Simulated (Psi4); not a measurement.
# NO+ (nitrosonium): SVWN5/aug-cc-pVTZ

What is the energy change on altering one bond length of NO+ (nitrosonium) at SVWN5/aug-cc-pVTZ? 

The results are computed with Psi4 1.11.

2 further runs of the same task are left out: 1 that didn't finish, 1 set aside as unsound or not needed.

## 1. The molecule

The species is NO+ (2 atoms), meant as a singlet with charge +1. SMILES: `N#[O+]`. Geometry: the measured bond length.

Bond lengths: N1–O2 1.063 Å.

## 2. A single-point energy at SVWN5/aug-cc-pVTZ

File run.py:

```python
import psi4

psi4.set_memory(1600000000)
psi4.set_num_threads(1)
psi4.set_output_file('psi4.out', False)

molecule = psi4.geometry("""
1 1
N      0.000000     0.000000     0.000000
O      0.000000     0.000000     1.063220
units angstrom
symmetry c1
no_reorient
no_com
""")

psi4.set_options({
    'basis': 'aug-cc-pVTZ',
    'puream': True,
    'e_convergence': 1e-09,
    'd_convergence': 1e-08,
    'scf_type': 'pk',
    'dft_radial_points': 99,
    'dft_spherical_points': 590,
})

result, w = psi4.energy('scf', dft_functional={"name": "SVWN5", "x_functionals": {"LDA_X": {}}, "c_functionals": {"LDA_C_VWN": {}}}, return_wfn=True)
psi4.oeprop(w, 'MULLIKEN_CHARGES', 'LOWDIN_CHARGES', 'QUADRUPOLE')
print('E =', round(result, 9))
```

Started as:

```sh
$ python run.py
```

psi4.out:

```text
[...]
  Running in c1 symmetry.
[...]
  Nuclear repulsion =   27.871864522413048
[...]
  Multiplicity = 1
[...]
  Nalpha       = 7
  Nbeta        = 7
[...]
    Number of basis functions: 92
[...]
   @RKS iter   1:  -128.61664410183005    2.31989e-01   1.48901e-03 DIIS/ADIIS
[...]
   @RKS iter   8:  -128.62220942668151   -1.96451e-10   6.94518e-09 DIIS
[...]
    Orbital Energies [Eh]
    ---------------------
    Doubly Occupied:
       1A    -19.239480     2A    -14.491921     3A     -1.675870
       4A     -1.019698     5A     -0.942847     6A     -0.942847
       7A     -0.852210
[...]
  @RKS Final Energy:  -128.62220942668151
   => Energetics <=
    Nuclear Repulsion Energy =             27.8718645224130483
    One-Electron Energy =                -225.1236959042335286
    Two-Electron Energy =                  82.6109302801369694
    DFT Exchange-Correlation Energy =     -13.9813083249980146
    Empirical Dispersion Energy =           0.0000000000000000
    VV10 Nonlocal Energy =                  0.0000000000000000
    Total Energy =                       -128.6222094266815077
[...]
 Multipole Moments:
 ------------------------------------------------------------------------------------
     Multipole            Electronic (a.u.)      Nuclear  (a.u.)        Total (a.u.)
 ------------------------------------------------------------------------------------
 L = 1.  Multiply by 2.5417464519 to convert [e a0] to [Debye]
 Dipole X            :         -0.0000000            0.0000000           -0.0000000
 Dipole Y            :         -0.0000000            0.0000000           -0.0000000
 Dipole Z            :        -15.1240905           16.0735569            0.9494664
 Magnitude           :                                                    0.9494664
 L = 2.  Multiply by 1.3450342976 to convert [e a0^2] to [Debye ang]
 Quadrupole XX       :         -5.8245591            0.0000000           -5.8245591
 Quadrupole XY       :          0.0000000            0.0000000            0.0000000
[...]
  Mulliken Charges: (a.u.)
   Center  Symbol    Alpha    Beta     Spin     Total
       1     N     3.14406  3.14406  0.00000  0.71188
       2     O     3.85594  3.85594  0.00000  0.28812
   Total alpha =  7.00000, Total beta =  7.00000, Total charge =  1.00000
  Lowdin Charges: (a.u.)
   Center  Symbol    Alpha    Beta     Spin     Total
       1     N     3.28277  3.28277  0.00000  0.43447
       2     O     3.71723  3.71723  0.00000  0.56553
  Total alpha =  7.00000, Total beta =  7.00000, Total charge =  1.00000
```

Standard output:

```text
E = -128.622209427
```

Wall time 4.2 s (1 thread of AMD EPYC 9B14 (Zen 4), shared host); peak memory 0.43 GiB.

## 3. The distorted shape at the same level

File run.py:

```python
import psi4

psi4.set_memory('1600 MB')
psi4.set_num_threads(1)
psi4.set_output_file('run.log', False)

geom = psi4.geometry("""
1 1
N      0.00000000     0.00000000    -0.30137352
O      0.00000000     0.00000000     2.00919461
units bohr
symmetry c1
""")

options = {'basis': 'aug-cc-pVTZ', 'puream': True, 'e_convergence': 1e-09, 'd_convergence': 1e-08, 'scf_type': 'pk', 'dft_radial_points': 99, 'dft_spherical_points': 590}
psi4.set_options(options)

energy_value, wavefunction = psi4.energy('scf', dft_functional={"name": "SVWN5", "x_functionals": {"LDA_X": {}}, "c_functionals": {"LDA_C_VWN": {}}}, return_wfn=True)
psi4.oeprop(wavefunction, 'QUADRUPOLE', 'MULLIKEN_CHARGES', 'DIPOLE', title='SCF')
print(f'scf energy: {energy_value:.10f} Eh')
```

Started as:

```sh
$ python run.py
```

run.log:

```text
[...]
  Running in c1 symmetry.
[...]
  Nuclear repulsion =   24.236463436375711
[...]
  Multiplicity = 1
[...]
  Nalpha       = 7
  Nbeta        = 7
[...]
    Number of basis functions: 92
[...]
   @RKS iter   1:  -128.56344083111705   -1.12343e-02   1.36957e-03 DIIS/ADIIS
[...]
   @RKS iter   8:  -128.57161811923248   -6.18115e-10   8.32194e-09 DIIS
[...]
    Orbital Energies [Eh]
    ---------------------
    Doubly Occupied:
       1A    -19.237500     2A    -14.522295     3A     -1.544254
       4A     -1.040083     5A     -0.871112     6A     -0.871112
       7A     -0.843158
[...]
  @RKS Final Energy:  -128.57161811923248
   => Energetics <=
    Nuclear Repulsion Energy =             24.2364634363757112
    One-Electron Energy =                -218.3422836888361189
    Two-Electron Energy =                  79.3390924028977480
    DFT Exchange-Correlation Energy =     -13.8048902696698192
    Empirical Dispersion Energy =           0.0000000000000000
    VV10 Nonlocal Energy =                  0.0000000000000000
    Total Energy =                       -128.5716181192324825
[...]
 Multipole Moments:
 ------------------------------------------------------------------------------------
     Multipole            Electronic (a.u.)      Nuclear  (a.u.)        Total (a.u.)
 ------------------------------------------------------------------------------------
 L = 1.  Multiply by 2.5417464519 to convert [e a0] to [Debye]
 Dipole X            :          0.0000000            0.0000000            0.0000000
 Dipole Y            :         -0.0000000            0.0000000           -0.0000000
 Dipole Z            :         -0.2522227            0.0046361           -0.2475866
 Magnitude           :                                                    0.2475866
 L = 2.  Multiply by 1.3450342976 to convert [e a0^2] to [Debye ang]
 Quadrupole XX       :         -6.0664362            0.0000000           -6.0664362
 Quadrupole XY       :         -0.0000000            0.0000000           -0.0000000
[...]
  Mulliken Charges: (a.u.)
   Center  Symbol    Alpha    Beta     Spin     Total
       1     N     3.13077  3.13077  0.00000  0.73847
       2     O     3.86923  3.86923  0.00000  0.26153
   Total alpha =  7.00000, Total beta =  7.00000, Total charge =  1.00000
```

Standard output:

```text
scf energy: -128.5716181192 Eh
```

Run time: 3.9 s. Hardware: 1 thread of AMD EPYC 9B14 (Zen 4), shared host; peak memory 0.43 GiB.

## 4. What came out

At SVWN5/aug-cc-pVTZ:

| quantity | value |
| --- | --- |
| first shape: total energy | -128.62221 Eh |
| first shape: HOMO energy | -23.19 eV |
| first shape: LUMO energy | -14.81 eV |
| first shape: HOMO–LUMO gap | 8.38 eV |
| distorted shape: total energy | -128.57162 Eh |
| distorted shape: HOMO energy | -22.94 eV |
| distorted shape: LUMO energy | -16.31 eV |
| distorted shape: HOMO–LUMO gap | 6.63 eV |
| energy change with the N1–O2 bond stretched from 1.063 to 1.223 Å | 1.377 eV |

**Reading.** With the N1–O2 bond stretched from 1.063 to 1.223 Å the energy rises by 1.38 eV (133 kJ/mol). The first shape isn't relaxed at this level, so the change isn't measured from a minimum.
